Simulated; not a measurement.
# CHAl (triplet): trial inputs and their diagnosis at a displaced geometry (v1)

2 inputs are run for CHAl (triplet) as typed; the log has to tell whether the result can be used and what must change.

The runs use an electronic-structure code, Gaussian basis; the settings change from run to run.

22 further runs of the same task are left out: 4 that didn't finish, 18 set aside as unsound or not needed.

**1. The system**

The geometry is a PBE0/def2-TZVP stationary point (not a proven minimum) with its atoms shifted at random (size 0.040 Å).

3 atoms, charge 0, spin multiplicity 3.

Atoms are counted from 1 here; the program's logs count them from 0.

Bond lengths: Al1–C2 1.927 Å, Al1–H3 1.548 Å. Angles: C2–Al1–H3 177.9°.

Coordinates:

```
Al   -0.0154   -0.0090    0.1267
C    -0.0163   -0.0252   -1.8006
H     0.0317    0.0342    1.6739
```

**2. Attempt 1**

Contents of in.yaml:

```yaml
crystal:
  periodic: [false, false, false]
  atoms:
    - {symbol: Al, position_ang: [-0.015433, -0.009008, 0.126740]}
    - {symbol: C, position_ang: [-0.016266, -0.025151, -1.800613]}
    - {symbol: H, position_ang: [0.031698, 0.034159, 1.673873]}
basis:
  gaussian: {orbitals: cc-pVDZ}
correlation: {method: sc_nevpt2, electrons: outside_noble_gas, active_space: {window: {electrons: 4, orbitals: 4}}}
scf: {lower_state_search: off}
magnetization: {spin_polarized: true, initial_magnetization: 2}
```

On the command line:

```
$ dft run in.yaml --threads 1 --pin off --events-out ev --progress --plain --max-ram 2393MiB
```

Standard output:

```text
Error: invalid value for `correlation.active_space`: it starts from restricted Hartree–Fock orbitals; set hamiltonian.xc: hf without magnetization.spin_polarized
```

Run time: 0.03 s. Hardware: 1 thread of Arm Neoverse V1, shared host.

**Diagnosis.** The run was refused. An active space is asked on unrestricted orbitals. Cure: drop spin_polarized: true.

**3. Attempt 2**

Contents of in.yaml:

```yaml
crystal:
  periodic: [false, false, false]
  atoms:
    - {symbol: Al, position_ang: [-0.015433, -0.009008, 0.126740]}
    - {symbol: C, position_ang: [-0.016266, -0.025151, -1.800613]}
    - {symbol: H, position_ang: [0.031698, 0.034159, 1.673873]}
basis:
  gaussian: {orbitals: 6-31G}
magnetization: {spin_polarized: false, initial_magnetization: 2}
hamiltonian: {xc: pbe}
correlation: {method: sc_nevpt2, electrons: outside_noble_gas, active_space: {window: {electrons: 4, orbitals: 4}}}
```

Launched as before.

Standard output:

```text
Error: invalid value for `correlation.active_space`: it starts from restricted Hartree–Fock orbitals; set hamiltonian.xc: hf without magnetization.spin_polarized
```

Wall time 0.04 s (1 thread of Arm Neoverse V1, shared host).

Diagnosis: The run was refused. An active space is asked on a functional's orbitals. To mend it, start from Hartree-Fock.

**4. Summary**

| attempt | level | ended | cause | time |
| --- | --- | --- | --- | --- |
| 1 | NEVPT2(4,4)/cc-pVDZ | refused | an active space is asked on unrestricted orbitals | 0.03 s |
| 2 | NEVPT2(4,4)/6-31G | refused | an active space is asked on a functional's orbitals | 0.04 s |

2 refused.
